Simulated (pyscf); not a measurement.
Optimised with ωB97X-D3(BJ)/def2-SVP in PySCF.

PBE/def2-TZVP puts the barrier of O=Ru(=O)(=O)=O + CH₄ → H₃C–O–Ru(=O)(=O)–OH [singlet] (addition across a multiple bond or ene-type step; singlet surface; C–H broken, H–O, C–O formed) at 27.2 kcal/mol and the reaction energy at -14.2 kcal/mol, from the separated reactants. What do r²SCAN/def2-TZVP, PBE0-D3(BJ)/def2-TZVP, ωB97M-D3(BJ)/def2-TZVP give on the same structures?

r²SCAN: ΔE‡ = 28.5 kcal/mol, ΔE = -19.8 kcal/mol; PBE0-D3(BJ): ΔE‡ = 27.5 kcal/mol, ΔE = -38.6 kcal/mol; ωB97M-D3(BJ): ΔE‡ = 30.9 kcal/mol, ΔE = -48.9 kcal/mol. PBE's barrier lies under all of them, by 0.3 to 3.7 kcal/mol. Its reaction energy lies over all of them, by 5.6 to 34.6 kcal/mol. On the product side the descent ends in another minimum, of other shape or electronic state, 8.9 kcal/mol over the lowest minimum found and 71.2 kcal/mol under the saddle at ωB97X-D3(BJ). The other spin state of H₃C–O–Ru(=O)(=O)–OH [singlet] is not in these data. This is the saddle that the search found; another between the same sides may lie lower. Elements past Kr carry the def2 core potentials, without spin-orbit coupling.
